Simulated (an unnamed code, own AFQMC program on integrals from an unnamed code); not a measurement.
## Atomization energy of TaCH$_{3}$SF$_{2}$, singlet

```yaml
atoms:
  - { symbol: C, position_ang: [-0.9198, -0.0875, 0.5969] }
  - { symbol: Ta, position_ang: [0.8409, -0.0405, -0.5918] }
  - { symbol: F, position_ang: [1.9882, -1.3398, 0.1187] }
  - { symbol: F, position_ang: [0.2779, -0.2172, -2.3697] }
  - { symbol: S, position_ang: [1.6239, 1.9354, -0.2384] }
  - { symbol: H, position_ang: [-1.3996, -1.0775, 0.4830] }
  - { symbol: H, position_ang: [-0.6869, 0.0766, 1.6621] }
  - { symbol: H, position_ang: [-1.6326, 0.6933, 0.2835] }
```

Atoms in their ground-state spins without spin–orbit coupling (mostly on UHF) minus the molecule (RHF), without zero-point energy. The geometry is a stationary point, not shown to be a minimum.

Basis def2-SVP with its core potentials. Noble-gas cores (and the filled d shells of Ga–Kr and In–Xe) are frozen. Integrals, coupled cluster, full CI and functionals: unnamed code; the random walks run on the same integrals in our own AFQMC program. The CISD trial takes its coefficients from CCSD amplitudes. Released means that phaseless walkers are propagated on without the constraint, phases kept. ± is one standard error of the sampling. No spin–orbit coupling. The metal's outer-core s and p shells are frozen, which shifts wave-function levels against functionals. The errors of all members are added in quadrature.

No full CI on the walks' own integrals is used here. The released AFQMC energy serves as the reference, which it does only where one determinant dominates, the energy is flat over the last release times and near the phaseless one (40 meV or 2 meV an electron, half that with transition metals). On small molecules, where full CI could be run and the noise was under 10 meV, such values lay within 10 meV of it in 19 cases of 20, a flattering rate, since the rule was set on those same cases; what remains of the bias isn't in the error bar. Each member takes its own surest rung, up to full CI.

The best estimate is CCSD(T) at the basis-set limit (CBS: def2-TZVPP and def2-QZVPP, with their diffuse functions for anions and beside diffuse sets, CCSD(T) itself extrapolated) plus the step from CCSD(T) to AFQMC with the constraint released in def2-SVP. Rows without CBS are in def2-SVP, the functionals in def2-TZVP; B2PLYP and the wave-function rows carry a basis error of their own. Core correlation and relativity beyond core potentials are missing, and ± holds the sampling alone.

Cautions: no spin-orbit coupling; outer-core shells of the metal frozen; TaCH₃SF₂ (singlet): the released value is read at 1.20 1/Eh with a noise of 19 meV, more than in the cases checked (meV from the phaseless value at times in 1/Eh: -2 ± 14 at 0.24, 6 ± 14 at 0.48, 10 ± 16 at 0.80, 20 ± 19 at 1.20), released reference can be 30 meV off for metals; Ta (quartet): its ph-AFQMC/CISD value lies 23.6 ± 1.3 meV above full CI; other spins of the molecule weren't checked.

Best estimate: 35.466 ± 0.019 eV.

| level | atomization energy (eV) | error against the best estimate (eV) |
| --- | --- | --- |
| HF | 24.856 | -10.611 ± 0.019 |
| MP2 | 34.470 | -0.996 ± 0.019 |
| CCSD | 32.803 | -2.663 ± 0.019 |
| CCSD(T) | 33.455 | -2.011 ± 0.019 |
| ph-AFQMC/CISD | 33.529 ± 0.012 | -1.938 ± 0.023 |
| released AFQMC | 33.478 ± 0.020 | -1.989 |
| HF/CBS | 25.310 | -10.156 ± 0.019 |
| MP2/CBS | 36.705 | 1.238 ± 0.019 |
| CCSD(T)/CBS | 35.449 | -0.017 ± 0.019 |
| PBE | 36.456 | 0.990 ± 0.019 |
| r2SCAN | 35.856 | 0.390 ± 0.019 |
| PBE0 | 35.154 | -0.312 ± 0.019 |
| B3LYP | 34.896 | -0.570 ± 0.019 |
| wB97M-V | 35.124 | -0.343 ± 0.019 |
| B2PLYP | 35.019 | -0.448 ± 0.019 |

Correlation beyond CCSD(T) changes it by less than twice the noise. Going to the basis-set limit adds 1.995 eV at CCSD(T). The perturbative (T) step is worth +0.652 eV.

Best estimates are given only where the step beyond CCSD(T) is under 0.3 eV and no member's determinant is very poor (T1 over 0.05, or 0.07 for open shells, ⟨S²⟩ too high by 0.3, two states mixed), so the hardest cases are missing from such tables.

The functionals ran in a triple-zeta set and keep a basis error of their own, a few kJ/mol for each bond in atomization energies and more for double hybrids, so close places among them and the extrapolated levels can swap.

Each member of a difference takes its own highest rung, so a best estimate needn't equal the limit plus the step of one row. Released energies are given only where the last usable release times agree within the noise; a slower fall can still hide under it. The exponents were fitted on light atoms, and def2 sets of heavy atoms don't grow evenly, so the limit is rough here.

Run times on AMD EPYC 7R13 (Zen 3): PBE/def2-SVP in the unnamed code, 4 s on one thread; CCSD(T)/def2-SVP in the unnamed code, 4.6 s on one NVIDIA H100 GPU, with one thread; PBE0/def2-SVP in the unnamed code, 6.5 s on one thread; B2PLYP/def2-SVP in the unnamed code, 8 s on one thread; wB97M-V/def2-SVP in the unnamed code, 25 s on one thread. This isn't a like-for-like benchmark. The hosts and some GPUs were shared with other jobs. The unnamed code was a development build.
